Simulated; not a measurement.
Input file:

```yaml
crystal:
  periodic: [false, false, false]
  atoms:
    - {symbol: N, position_ang: [0.000000, 0.000000, 0.000000]}
    - {symbol: N, position_ang: [0.000000, 0.000000, 2.291000]}
basis:
  gaussian: {orbitals: 6-31G}
magnetization: {spin_polarized: false, initial_magnetization: 2}
correlation: {method: ccsdt, electrons: all}
```

```sh
$ dft run in.yaml --threads 1 --pin off --events-out ev --progress --plain --max-ram 2393MiB
```

Roughly how long does this take on 1 thread of Arm Neoverse V1, shared host, and how much host memory?

14 s wall and 0.15 GiB.

```
403 factors; integrals over basis functions are off by at most 2.2e-8 eV
mean field evaluation 1: about -2947.5596 eV, gradient 7.4e0 eV
mean field evaluation 2: about -2947.5596 eV, gradient 7.3e0 eV
mean field evaluation 4: about -2947.8655 eV, gradient 7.0e-1 eV
mean field evaluation 8: about -2947.8679 eV, gradient 1.3e-2 eV
mean field evaluation 16: about -2952.2238 eV, gradient 1.9e0 eV
mean field evaluation 32: about -2949.0384 eV, gradient 4.8e-3 eV
mean field evaluation 64: about -2952.3545 eV, gradient 5.1e-2 eV
mean field evaluation 96: about -2950.6875 eV, gradient 8.5e0 eV
mean field evaluation 128: about -2950.5643 eV, gradient 1.1e0 eV
mean field evaluation 160: about -2951.8323 eV, gradient 8.6e-2 eV
...
cycle  89  -6.80184498 eV  change    8.0e-8 eV  update   1.5e-6
cycle  90  -6.80184507 eV  change   -8.8e-8 eV  update   1.4e-6
cycle  91  -6.80184498 eV  change    8.7e-8 eV  update   1.4e-6
cycle  92  -6.80184580 eV  change   -8.2e-7 eV  update   1.4e-6
cycle  93  -6.80184960 eV  change   -3.8e-6 eV  update   1.4e-6
cycle  94  -6.80185054 eV  change   -9.4e-7 eV  update   1.3e-6
cycle  95  -6.80185171 eV  change   -1.2e-6 eV  update   1.2e-6
cycle  96  -6.80185253 eV  change   -8.1e-7 eV  update   1.1e-6
cycle  97  -6.80185315 eV  change   -6.2e-7 eV  update   9.7e-7
cycle  98  -6.80185355 eV  change   -4.1e-7 eV  update   9.4e-7
WARN: these amplitudes may be one of several solutions (largest doubles amplitude 0.91, level shift 5.08 eV)
WARN: in the space of 9 natural orbitals, full CI finds another state of this spin 2.688 eV below this run's state, or below the method's energy where it doesn't find this run's state
Total energy: -2959.06866337 eV, -108.7437676502 hartree
```
